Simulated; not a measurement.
## Other spins and charges of H3Si–Ge, doublet at one geometry

Geometry (PBE0/def2-TZVP stationary point for this spin, not checked as a minimum):

```tsv
atom	x (Å)	y (Å)	z (Å)
Si	-0.0059	0.0000	1.6929
Ge	-0.0015	0.0000	-0.7474
H	1.4617	0.0000	1.9964
H	-0.5952	1.2043	2.3467
H	-0.5953	-1.2043	2.3467
```

Basis cc-pVDZ. Correlated methods freeze the noble-gas cores and the filled d shells of p-block atoms. R marks a restricted (for open shells ROHF) determinant, U an unrestricted one. No spin–orbit coupling is included, and no scalar relativity.

Gaps are energies of the second state less the first, at fixed atoms, for a selection of the levels run; each method lands on the state that its own search finds for that charge and spin.

For open shells CISD is restricted-active-space CI with the open shells as a complete middle space.

PBE gives 8.734 eV for removing an electron, to the triplet. Estimate what UCCSDT(Q) gives in cc-pVDZ.

UCCSDT(Q) in cc-pVDZ gives 8.549 eV, so against it PBE is off by 0.185 eV, of which a good part can be the reference's own basis and frozen-core error.

```json
{"level": "UHF", "gap (eV)": "7.845", "error (meV)": "-704"}
{"level": "UMP2", "gap (eV)": "8.429", "error (meV)": "-120"}
{"level": "CISD", "gap (eV)": "8.408", "error (meV)": "-141"}
{"level": "UCCSD", "gap (eV)": "8.526", "error (meV)": "-23"}
{"level": "UCCSD(T)", "gap (eV)": "8.548", "error (meV)": "-1"}
{"level": "BCCD(T)", "gap (eV)": "8.555", "error (meV)": "6"}
{"level": "UCCSDT", "gap (eV)": "8.547", "error (meV)": "-2"}
{"level": "r2SCAN", "gap (eV)": "8.806", "error (meV)": "257"}
{"level": "PBE0", "gap (eV)": "8.778", "error (meV)": "229"}
{"level": "B3LYP", "gap (eV)": "8.841", "error (meV)": "292"}
{"level": "wB97M-V", "gap (eV)": "8.787", "error (meV)": "238"}
{"level": "B2PLYP", "gap (eV)": "8.681", "error (meV)": "132"}
{"level": "RPA-PBE", "gap (eV)": "8.725", "error (meV)": "176"}
```

Quartet less doublet: 1.012 eV at UCCSDT(Q).

```tsv
level	gap (eV)	error (meV)
UHF	0.592	-420
UMP2	0.868	-144
CISD	0.904	-108
UCCSD	1.003	-9
UCCSD(T)	1.011	-1
BCCD(T)	1.025	13
UCCSDT	1.011	-1
PBE	1.222	210
r2SCAN	1.054	42
PBE0	1.154	142
B3LYP	1.359	347
wB97M-V	1.302	290
B2PLYP	1.238	226
RPA-PBE	1.229	217
```

In so small a basis the reference is far from its limit while semilocal and hybrid functionals are nearer theirs (RPA and double hybrids share part of the reference's basis error), so the functionals' errors here hold much of the reference's basis and frozen-core error, which can add to them or hide them.

Full CI isn't at hand for all of this; UCCSDT(Q) serves as the reference, and is uncertain by the last step of the cluster series or more. The frozen core follows each run's orbitals, which can shift R against U totals by a few meV for light atoms and by up to 0.1 eV past Ca.

Time and hardware: 98 timed runs behind this (inputs of 5 atoms) took 0.87 s to 2 min of wall time each (median 8 s), on one thread of Arm Neoverse V2. For example: B2PLYP/cc-pVDZ (6 runs), 2.3 to 8.5 s each; PBE0/cc-pVDZ (7 runs), 1.4 to 8.5 s each; B97M-V/cc-pVDZ, 8 s; BCCD(T)/cc-pVDZ (6 runs), 1.1 to 11 s each; r2SCAN/cc-pVDZ (6 runs), 4.6 to 19 s each; CCSDT(Q)/cc-pVDZ (12 runs), 7 s to 2 min each. Launch command: `dft run in.yaml --threads 1 --pin off --events-out ev --progress --plain --max-ram 2393MiB`. Each time covers all that its run computed. The hosts were shared, and the program was a development build.
